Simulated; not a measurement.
**BNH5 radical: a reaction over two bond lengths**

How does the energy of BH5N, spin multiplicity 2 change over two coordinates at once? A grid of runs gives the map.

The runs use an electronic-structure code; UKS B3LYP-D4/def2-SVP.

### Step 1. Reference run: BNH5 radical, relaxed

The input, input.yaml:

```yaml
crystal:
  periodic: [false, false, false]
  atoms:
    - { symbol: H, position_ang: [0.089993, -1.00796, 0.512882] }
    - { symbol: B, position_ang: [-0.27779, -0.223311, -0.722439] }
    - { symbol: "N", position_ang: [0.256184, 0.332441, 0.633488] }
    - { symbol: H, position_ang: [0.546478, -0.322476, -1.607374] }
    - { symbol: H, position_ang: [-1.476862, -0.136301, -0.886856] }
    - { symbol: H, position_ang: [-0.376067, 0.752791, 1.322589] }
    - { symbol: H, position_ang: [1.238065, 0.604717, 0.747809] }
magnetization:
  spin_polarized: true
  initial_magnetization: 1
basis:
  gaussian: { orbitals: def2-SVP }
hamiltonian:
  xc: { name: B3LYP }
  dispersion: d4
output:
  forces: true
relax:
  f_tol: 0.02
  max_steps: 120
  constraints: [{ distance: [0, 2] }, { distance: [0, 1] }]
  escape_saddle: false
```

Command:

```console
dft run input.yaml --threads 1 --pin off --max-ram 2560MiB --backend cpu --events-out ev --progress --plain --runs-dir out
```

Standard output, shortened:

```text
Warning: RAYON_NUM_THREADS=1 ignored (pool sized by the plan → 1); use --threads N
[...]
Functional definition: B3LYP
[...]
600 factors; integrals over basis functions are off by at most 4.1e-4 eV
[...]
mean field -2243.83841599 eV, -82.4595408595 hartree, gradient 1.9e-5 eV, S^2 0.752417; 0 other end points of the search recorded, 0 dependent functions left out
[...]
reference -2243.83862863 eV, -82.4595486736 hartree; 9, 8 occupied and 44, 45 virtual orbitals, 600 factors
relax step   1: F+E_penalty+E_count = -2243.93244960 eV  Δ(F+E_penalty+E_count) = +0.000e0 eV  max|allowed force component| = 2.932e-1 eV/Å  Δτ_max = 0.0000 Å  (26 SCF iters, accepted)
[...]
relax step   3: F+E_penalty+E_count = -2243.93821613 eV  Δ(F+E_penalty+E_count) = -6.692e-4 eV  max|allowed force component| = 2.905e-2 eV/Å  Δτ_max = 0.0049 Å  (26 SCF iters, accepted)
[...]
relax step   4: F+E_penalty+E_count = -2243.93824917 eV  Δ(F+E_penalty+E_count) = -3.304e-5 eV  max|allowed force component| = 3.911e-3 eV/Å  Δτ_max = 0.0015 Å  (21 SCF iters, accepted)
  distance H 0 - N 2 held at 1.356038 Å   reaction = -1.0520e0 eV/Å
  distance H 0 - B 1 held at 1.508959 Å   reaction = +1.1709e0 eV/Å
600 factors; integrals over basis functions are off by at most 3.9e-4 eV
mean field -2243.84412585 eV, -82.4597506930 hartree, gradient 7.2e-5 eV, S^2 0.752350; 1 other end points of the search recorded, 0 dependent functions left out
[...]
reference -2243.84433799 eV, -82.4597584886 hartree; 9, 8 occupied and 44, 45 virtual orbitals, 600 factors
Total energy: -2243.93846130 eV, -82.4632174566 hartree
Atom 0 at     0.090817    -1.007408     0.515072 Å, force    -0.410658    -0.427523    -1.042970 eV/Å
Atom 1 at    -0.276103    -0.219782    -0.718610 Å, force     0.285609    -0.608281     0.958886 eV/Å
Atom 2 at     0.254009     0.334112     0.627030 Å, force     0.126793     1.042826     0.087318 eV/Å
Atom 3 at     0.539292    -0.319513    -1.597760 Å, force     0.000447    -0.002192    -0.003911 eV/Å
Atom 4 at    -1.464883    -0.135247    -0.884072 Å, force    -0.003150    -0.001877    -0.002623 eV/Å
Atom 5 at    -0.372775     0.747455     1.314530 Å, force    -0.000947    -0.001288     0.002192 eV/Å
Atom 6 at     1.229644     0.600284     0.743909 Å, force     0.001906    -0.001666     0.001108 eV/Å
Dipole moment:     0.225968     0.330184     0.549339 e Å
```

It took 8.7 s on 1 thread of Arm Neoverse V1, shared host; peak memory 0.12 GiB.

Along the way:

```csv
step,energy from step 1 (eV),largest force component (eV/Å)
1,0.0000,0.2932
2,-0.0051,0.0741
3,-0.0058,0.0290
4,-0.0058,0.0039
```

Distances of close pairs at the start and the end, largest changes first:

```csv
bond,before (Å),after (Å),change (Å)
B2–N3,1.560,1.549,-0.011
B2–H5,1.213,1.203,-0.010
B2–H4,1.213,1.203,-0.010
N3–H6,1.025,1.018,-0.007
N3–H7,1.025,1.018,-0.007
```

### Step 2. Setting up the map

- distance H1–N3 (bond that forms): 13 values from 0.918 to 2.118 Å
- distance H1–B2 (bond that breaks): 13 values from 1.035 to 2.235 Å

Relaxed at each point: all other coordinates. Energies count from a guessed transition structure relaxed with its forming and breaking bonds held. Points are written as (first, second).

Of the runs on the grid, 3 are shown in the steps below; the others differ only in the two coordinates.

### Step 3. Point (2.118 Å, 1.339 Å)

The input, input.yaml:

```yaml
crystal:
  periodic: [false, false, false]
  atoms:
    - { symbol: H, position_ang: [-0.085516, -1.414836, 0.125026] }
    - { symbol: B, position_ang: [-0.209624, -0.250271, -0.524057] }
    - { symbol: "N", position_ang: [0.252362, 0.633383, 0.54522] }
    - { symbol: H, position_ang: [0.555109, -0.366321, -1.462542] }
    - { symbol: H, position_ang: [-1.399685, -0.186663, -0.76644] }
    - { symbol: H, position_ang: [-0.356966, 0.865887, 1.326557] }
    - { symbol: H, position_ang: [1.244317, 0.718718, 0.756337] }
magnetization:
  spin_polarized: true
  initial_magnetization: 1
basis:
  gaussian: { orbitals: def2-SVP }
hamiltonian:
  xc: { name: B3LYP }
  dispersion: d4
output:
  forces: true
relax:
  f_tol: 0.02
  max_steps: 50
  escape_saddle: false
  constraints: [{ distance: [0, 2] }, { distance: [0, 1] }]
```

Command:

```console
dft run input.yaml --threads 1 --pin off --max-ram 2560MiB --backend cpu --events-out ev --progress --plain --runs-dir out
```

Standard output, shortened:

```text
Warning: RAYON_NUM_THREADS=1 ignored (pool sized by the plan → 1); use --threads N
[...]
Functional definition: B3LYP
[...]
597 factors; integrals over basis functions are off by at most 3.5e-4 eV
[...]
mean field -2244.96010831 eV, -82.5007622920 hartree, gradient 3.5e-5 eV, S^2 0.756951; 0 other end points of the search recorded, 0 dependent functions left out
[...]
reference -2244.96031652 eV, -82.5007699434 hartree; 9, 8 occupied and 44, 45 virtual orbitals, 597 factors
relax step   1: F+E_penalty+E_count = -2245.05537917 eV  Δ(F+E_penalty+E_count) = +0.000e0 eV  max|allowed force component| = 1.706e-1 eV/Å  Δτ_max = 0.0000 Å  (29 SCF iters, accepted)
[...]
relax step   5: F+E_penalty+E_count = -2245.07924640 eV  Δ(F+E_penalty+E_count) = +3.260e-5 eV  max|allowed force component| = 4.073e-2 eV/Å  Δτ_max = 0.0027 Å  (26 SCF iters, rejected (line search))
[...]
mean field -2244.98419020 eV, -82.5016472851 hartree, gradient 2.2e-5 eV, S^2 0.757179; 1 other end points of the search recorded, 0 dependent functions left out
[...]
reference -2244.98439962 eV, -82.5016549811 hartree; 9, 8 occupied and 44, 45 virtual orbitals, 597 factors
Total energy: -2245.07954525 eV, -82.5051515185 hartree
Atom 0 at    -0.107113    -1.447045     0.072690 Å, force    -0.073335     0.162869    -0.247974 eV/Å
Atom 1 at    -0.211382    -0.254806    -0.527823 Å, force     0.033302    -0.382602     0.192264 eV/Å
Atom 2 at     0.257655     0.578098     0.574352 Å, force     0.040719     0.221752     0.057113 eV/Å
Atom 3 at     0.580930    -0.369251    -1.447421 Å, force    -0.000185    -0.000564     0.000127 eV/Å
Atom 4 at    -1.410341    -0.186240    -0.738330 Å, force     0.000130    -0.000593     0.000015 eV/Å
Atom 5 at    -0.351807     0.912814     1.317105 Å, force     0.000333    -0.000491    -0.001003 eV/Å
Atom 6 at     1.242055     0.766327     0.749528 Å, force    -0.000963    -0.000372    -0.000542 eV/Å
Dipole moment:     0.226085     0.311693     0.554444 e Å
```

Run time: 12 s. Hardware: 1 thread of Arm Neoverse V1, shared host; peak memory 0.12 GiB.

On the map this point reads −110 kJ/mol.

### Step 4. Point (1.423 Å, 1.990 Å)

The input, input.yaml:

```yaml
crystal:
  periodic: [false, false, false]
  atoms:
    - { symbol: H, position_ang: [0.182006, -1.161056, 0.810771] }
    - { symbol: B, position_ang: [-0.2911, -0.085597, -0.795361] }
    - { symbol: "N", position_ang: [0.240413, 0.246706, 0.611461] }
    - { symbol: H, position_ang: [0.530834, -0.269006, -1.651629] }
    - { symbol: H, position_ang: [-1.484058, -0.083823, -0.934122] }
    - { symbol: H, position_ang: [-0.371021, 0.748205, 1.257951] }
    - { symbol: H, position_ang: [1.192929, 0.604467, 0.701027] }
magnetization:
  spin_polarized: true
  initial_magnetization: 1
basis:
  gaussian: { orbitals: def2-SVP }
hamiltonian:
  xc: { name: B3LYP }
  dispersion: d4
output:
  forces: true
relax:
  f_tol: 0.02
  max_steps: 50
  escape_saddle: false
  constraints: [{ distance: [0, 2] }, { distance: [0, 1] }]
```

Command:

```console
dft run input.yaml --threads 1 --pin off --max-ram 2560MiB --backend cpu --events-out ev --progress --plain --runs-dir out
```

Standard output:

```text
Warning: RAYON_NUM_THREADS=1 ignored (pool sized by the plan → 1); use --threads N
The last accepted step is kept in <dir> (removed where the run ends without a failure and the disk answers)
Engine: dft, aarch64-unknown-linux-gnu
Functional definition: B3LYP
  parameter a0 = 0.2
  parameter ax = 0.72
  parameter ac = 0.81
  exchange = (1 - a0 - ax)*slater_x + ax*b88_x + a0*exact_x
  correlation = (1 - ac)*vwn_rpa_c + ac*lyp_c
600 factors; integrals over basis functions are off by at most 3.6e-4 eV
mean field evaluation 1: about -2237.6267 eV, gradient 3.1e1 eV
mean field evaluation 2: about -2233.3425 eV, gradient 4.3e1 eV
mean field evaluation 4: about -2242.9994 eV, gradient 3.5e0 eV
mean field evaluation 8: about -2243.1337 eV, gradient 5.0e-1 eV
mean field evaluation 16: about -2243.1400 eV, gradient 5.6e-5 eV
mean field evaluation 32: about -2243.1400 eV, gradient 9.8e-6 eV
mean field -2243.13997942 eV, -82.4338737889 hartree, gradient 2.2e-5 eV, S^2 0.752976; 3 other end points of the search recorded, 0 dependent functions left out
the calculation of the forces begins
reference -2243.14018772 eV, -82.4338814436 hartree; 9, 8 occupied and 44, 45 virtual orbitals, 600 factors
relax step   1: F+E_penalty+E_count = -2243.24286674 eV  Δ(F+E_penalty+E_count) = +0.000e0 eV  max|allowed force component| = 3.181e-1 eV/Å  Δτ_max = 0.0000 Å  (110 SCF iters, accepted)
  distance H 0 - N 2 held at 1.423000 Å   reaction = -1.9659e0 eV/Å
  distance H 0 - B 1 held at 1.990000 Å   reaction = +1.7804e0 eV/Å
these checks for a lower state are left out or cut short: starts, cluster_reference, orbital_swaps, neighbouring_geometries, increment
600 factors; integrals over basis functions are off by at most 3.7e-4 eV
mean field -2243.14426626 eV, -82.4340313273 hartree, gradient 1.8e-5 eV, S^2 0.752493; 0 other end points of the search recorded, 0 dependent functions left out
the calculation of the forces begins
reference -2243.14447779 eV, -82.4340391007 hartree; 9, 8 occupied and 44, 45 virtual orbitals, 600 factors
relax step   2: F+E_penalty+E_count = -2243.24707658 eV  Δ(F+E_penalty+E_count) = -4.210e-3 eV  max|allowed force component| = 2.867e-1 eV/Å  Δτ_max = 0.0518 Å  (36 SCF iters, accepted)
  distance H 0 - N 2 held at 1.423000 Å   reaction = -1.5491e0 eV/Å
  distance H 0 - B 1 held at 1.990000 Å   reaction = +1.4429e0 eV/Å
these checks for a lower state are left out or cut short: starts, cluster_reference, orbital_swaps, neighbouring_geometries, increment
600 factors; integrals over basis functions are off by at most 3.7e-4 eV
mean field -2243.15251936 eV, -82.4343346230 hartree, gradient 2.3e-5 eV, S^2 0.753036; 0 other end points of the search recorded, 0 dependent functions left out
the calculation of the forces begins
reference -2243.15272781 eV, -82.4343422835 hartree; 9, 8 occupied and 44, 45 virtual orbitals, 600 factors
relax step   3: F+E_penalty+E_count = -2243.25537363 eV  Δ(F+E_penalty+E_count) = -8.297e-3 eV  max|allowed force component| = 2.247e-1 eV/Å  Δτ_max = 0.0265 Å  (36 SCF iters, accepted)
  distance H 0 - N 2 held at 1.423000 Å   reaction = -1.9569e0 eV/Å
  distance H 0 - B 1 held at 1.990000 Å   reaction = +1.5429e0 eV/Å
these checks for a lower state are left out or cut short: starts, cluster_reference, orbital_swaps, neighbouring_geometries, increment
600 factors; integrals over basis functions are off by at most 3.6e-4 eV
mean field evaluation 64: about -2243.1619 eV, gradient 1.3e-2 eV
mean field -2243.16186563 eV, -82.4346780921 hartree, gradient 1.2e-5 eV, S^2 0.754334; 0 other end points of the search recorded, 0 dependent functions left out
the calculation of the forces begins
reference -2243.16206847 eV, -82.4346855466 hartree; 9, 8 occupied and 44, 45 virtual orbitals, 600 factors
relax step   4: F+E_penalty+E_count = -2243.26485907 eV  Δ(F+E_penalty+E_count) = -9.485e-3 eV  max|allowed force component| = 6.817e-1 eV/Å  Δτ_max = 0.0245 Å  (38 SCF iters, accepted)
  distance H 0 - N 2 held at 1.423000 Å   reaction = -2.7393e0 eV/Å
  distance H 0 - B 1 held at 1.990000 Å   reaction = +1.4052e0 eV/Å
these checks for a lower state are left out or cut short: starts, cluster_reference, orbital_swaps, neighbouring_geometries, increment
600 factors; integrals over basis functions are off by at most 3.5e-4 eV
mean field -2243.21308142 eV, -82.4365602377 hartree, gradient 7.9e-6 eV, S^2 0.752297; 0 other end points of the search recorded, 0 dependent functions left out
the calculation of the forces begins
reference -2243.21327927 eV, -82.4365675086 hartree; 9, 8 occupied and 44, 45 virtual orbitals, 600 factors
relax step   5: F+E_penalty+E_count = -2243.31630458 eV  Δ(F+E_penalty+E_count) = -5.145e-2 eV  max|allowed force component| = 2.226e0 eV/Å  Δτ_max = 0.0296 Å  (53 SCF iters, accepted)
  distance H 0 - N 2 held at 1.423000 Å   reaction = -2.7951e0 eV/Å
  distance H 0 - B 1 held at 1.990000 Å   reaction = -1.0106e-1 eV/Å
these checks for a lower state are left out or cut short: starts, cluster_reference, orbital_swaps, neighbouring_geometries, increment
600 factors; integrals over basis functions are off by at most 3.3e-4 eV
mean field -2243.33755152 eV, -82.4411344297 hartree, gradient 7.1e-5 eV, S^2 0.754820; 0 other end points of the search recorded, 0 dependent functions left out
the calculation of the forces begins
reference -2243.33775753 eV, -82.4411420002 hartree; 9, 8 occupied and 44, 45 virtual orbitals, 600 factors
relax step   6: F+E_penalty+E_count = -2243.44180112 eV  Δ(F+E_penalty+E_count) = -1.255e-1 eV  max|allowed force component| = 1.021e0 eV/Å  Δτ_max = 0.1325 Å  (33 SCF iters, accepted)
  distance H 0 - N 2 held at 1.423000 Å   reaction = -1.0560e0 eV/Å
  distance H 0 - B 1 held at 1.990000 Å   reaction = -1.7689e0 eV/Å
these checks for a lower state are left out or cut short: starts, cluster_reference, orbital_swaps, neighbouring_geometries, increment
600 factors; integrals over basis functions are off by at most 3.4e-4 eV
mean field evaluation 96: about -2243.3845 eV, gradient 4.9e-2 eV
mean field -2243.41002439 eV, -82.4437977584 hartree, gradient 1.5e-5 eV, S^2 0.753379; 0 other end points of the search recorded, 0 dependent functions left out
the calculation of the forces begins
reference -2243.41022580 eV, -82.4438051599 hartree; 9, 8 occupied and 44, 45 virtual orbitals, 600 factors
relax step   7: F+E_penalty+E_count = -2243.51405525 eV  Δ(F+E_penalty+E_count) = -7.225e-2 eV  max|allowed force component| = 4.333e-1 eV/Å  Δτ_max = 0.0547 Å  (35 SCF iters, accepted)
  distance H 0 - N 2 held at 1.423000 Å   reaction = -1.3510e0 eV/Å
  distance H 0 - B 1 held at 1.990000 Å   reaction = -1.6220e0 eV/Å
these checks for a lower state are left out or cut short: starts, cluster_reference, orbital_swaps, neighbouring_geometries, increment
600 factors; integrals over basis functions are off by at most 3.4e-4 eV
mean field -2243.43534052 eV, -82.4447281092 hartree, gradient 1.5e-5 eV, S^2 0.752706; 0 other end points of the search recorded, 0 dependent functions left out
the calculation of the forces begins
reference -2243.43553905 eV, -82.4447354049 hartree; 9, 8 occupied and 44, 45 virtual orbitals, 600 factors
relax step   8: F+E_penalty+E_count = -2243.53952542 eV  Δ(F+E_penalty+E_count) = -2.547e-2 eV  max|allowed force component| = 1.617e-1 eV/Å  Δτ_max = 0.0514 Å  (35 SCF iters, accepted)
  distance H 0 - N 2 held at 1.423000 Å   reaction = -1.4142e0 eV/Å
  distance H 0 - B 1 held at 1.990000 Å   reaction = -1.7094e0 eV/Å
these checks for a lower state are left out or cut short: starts, cluster_reference, orbital_swaps, neighbouring_geometries, increment
600 factors; integrals over basis functions are off by at most 3.4e-4 eV
mean field -2243.43636270 eV, -82.4447656735 hartree, gradient 1.1e-5 eV, S^2 0.752695; 0 other end points of the search recorded, 0 dependent functions left out
the calculation of the forces begins
reference -2243.43656102 eV, -82.4447729616 hartree; 9, 8 occupied and 44, 45 virtual orbitals, 600 factors
relax step   9: F+E_penalty+E_count = -2243.54055163 eV  Δ(F+E_penalty+E_count) = -1.026e-3 eV  max|allowed force component| = 2.536e-2 eV/Å  Δτ_max = 0.0047 Å  (27 SCF iters, accepted)
  distance H 0 - N 2 held at 1.423000 Å   reaction = -1.3986e0 eV/Å
  distance H 0 - B 1 held at 1.990000 Å   reaction = -1.7333e0 eV/Å
these checks for a lower state are left out or cut short: starts, cluster_reference, orbital_swaps, neighbouring_geometries, increment
600 factors; integrals over basis functions are off by at most 3.4e-4 eV
mean field -2243.43638749 eV, -82.4447665845 hartree, gradient 6.2e-5 eV, S^2 0.752707; 0 other end points of the search recorded, 0 dependent functions left out
the calculation of the forces begins
reference -2243.43658583 eV, -82.4447738735 hartree; 9, 8 occupied and 44, 45 virtual orbitals, 600 factors
relax step  10: F+E_penalty+E_count = -2243.54058065 eV  Δ(F+E_penalty+E_count) = -2.902e-5 eV  max|allowed force component| = 5.405e-3 eV/Å  Δτ_max = 0.0010 Å  (23 SCF iters, accepted)
  distance H 0 - N 2 held at 1.423000 Å   reaction = -1.3915e0 eV/Å
  distance H 0 - B 1 held at 1.990000 Å   reaction = -1.7413e0 eV/Å
600 factors; integrals over basis functions are off by at most 3.4e-4 eV
mean field evaluation 128: about -2243.1721 eV, gradient 6.2e0 eV
mean field -2243.43638749 eV, -82.4447665845 hartree, gradient 6.2e-5 eV, S^2 0.752707; 3 other end points of the search recorded, 0 dependent functions left out
the calculation of the forces begins
reference -2243.43658583 eV, -82.4447738735 hartree; 9, 8 occupied and 44, 45 virtual orbitals, 600 factors
Total energy: -2243.54077899 eV, -82.4486029013 hartree
Atom 0 at     0.206185    -1.058661     0.852247 Å, force     0.414471    -2.277845     1.751804 eV/Å
Atom 1 at    -0.271624     0.000943    -0.763005 Å, force    -0.418366     0.925810    -1.413792 eV/Å
Atom 2 at     0.209754     0.321577     0.506039 Å, force     0.001351     1.347325    -0.343938 eV/Å
Atom 3 at     0.517680    -0.287975    -1.624051 Å, force    -0.000085     0.000124    -0.000864 eV/Å
Atom 4 at    -1.459808    -0.106231    -0.919863 Å, force    -0.000457     0.000158    -0.000732 eV/Å
Atom 5 at    -0.395547     0.638137     1.257272 Å, force     0.001526     0.002216     0.003766 eV/Å
Atom 6 at     1.193364     0.492106     0.691459 Å, force     0.001559     0.002213     0.003755 eV/Å
Dipole moment:     0.134832     0.425311     0.268866 e Å
```

Run time: 22 s. Hardware: 1 thread of Arm Neoverse V1, shared host; peak memory 0.12 GiB.

Along the way:

```csv
step,energy from step 1 (eV),largest force component (eV/Å)
1,0.0000,0.3181
2,-0.0042,0.2867
3,-0.0125,0.2247
4,-0.0220,0.6817
5,-0.0734,2.2262
6,-0.1989,1.0208
7,-0.2712,0.4333
8,-0.2967,0.1617
9,-0.2977,0.0254
10,-0.2977,0.0054
```

Distances of close pairs at the start and the end, largest changes first:

```csv
bond,before (Å),after (Å),change (Å)
B2–N3,1.540,1.395,-0.146
N3–H7,1.021,1.015,-0.006
N3–H6,1.021,1.015,-0.006
B2–H5,1.201,1.203,+0.002
B2–H4,1.201,1.203,+0.002
```

Energy on the map's scale: 38 kJ/mol.

[end of part 1 of 2]
